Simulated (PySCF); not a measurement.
# Telling isomers of C₆H₁₂ apart by NMR

- spin–spin couplings from B3LYP/pcJ-1 (spin–dipole term left out of most H,H and C,H couplings)
- structure optimised with PBE0-D3(BJ)/def2-SVP
- GIAO PBE0/pcSseg-1 shieldings
- program: PySCF 2.14
- no relativistic terms, equivalent nuclei averaged, one computed conformer, isolated molecule

References, each an isolated molecule treated in the same way: TMS for 1H (31.27 ppm) and 13C (184.41 ppm). Multiplet labels drop J under 1 Hz and among equivalent protons, and merge close values. Unscaled 3J(H,H) run several per cent high. Vicinal couplings that depend on rotamer populations or ring flexing (ring, CH–CH, X–H and H–F types) are those of the one conformer. Shifts are as computed. Against solution values, carbons near 30 ppm lie about +2 ppm off and those near 130 ppm about +5 ppm. Of 1211 compounds with measured shifts, 218 miss one by over three times the rms of a fit or turn the order of signals round; such compounds aren't used in these exercises. Across acyclic CH2–CH2 and CH–CH2 bonds, 3J(H,H) assumes equally populated rotamers.

(1) Tabulate the signals of `CC(C)C1CC1`, `C=CCC(C)C` and their relative energies.

(2) What is the quickest way to tell CC(C)C1CC1 from C=CCC(C)C?

Results:

(1) 
```tsv
SMILES	carbon types	δC	δH	E rel. (kcal/mol)
CC(C)C1CC1	2×CH 2×CH2 2×CH3	37.5, 23.9, 20.6, 6.2	1.03 (m, 6H), 0.44 (m, 2H), 0.17 (m, 1H), 0.16 (m, 1H), 0.02 (m, 2H)	1.4
C=CCC(C)C	2×CH 2×CH2 2×CH3	148.7, 123.5, 47.5, 30.0, 23.9	5.90 (m, 1H), 5.33 (dq, 1H), 5.30 (ddt, 1H), 1.84 (ddt, 2H), 1.35 (sept of t, 1H), 0.89 (d, 6H)	0.0
```

Energies are electronic energies at PBE0/pcSseg-1 on these geometries, without zero-point or thermal terms, each for the one conformer computed, which needn't be the lowest.

(2) Count the carbon signals: 4 against 5. The first has a three-membered-ring carbon (CH2) at 6.2 ppm, the second an alkene CH at 148.7 ppm. Their most deshielded carbons lie at 37.5 and 148.7 ppm. In the proton spectra the most deshielded non-exchanging signals are 1.03 (m, 6H) and 5.90 (m, 1H).

Wall-clock times with 18 atoms in the input: PBE0/pcSseg-1 NMR shielding (2 runs), 17 to 21 s each; B3LYP/pcJ-1 indirect spin-spin coupling (2 runs), 60 to 92 s each. They ran on one thread of Arm Neoverse V1 (where recorded). This isn't a like-for-like benchmark. Some hosts were shared with other jobs.
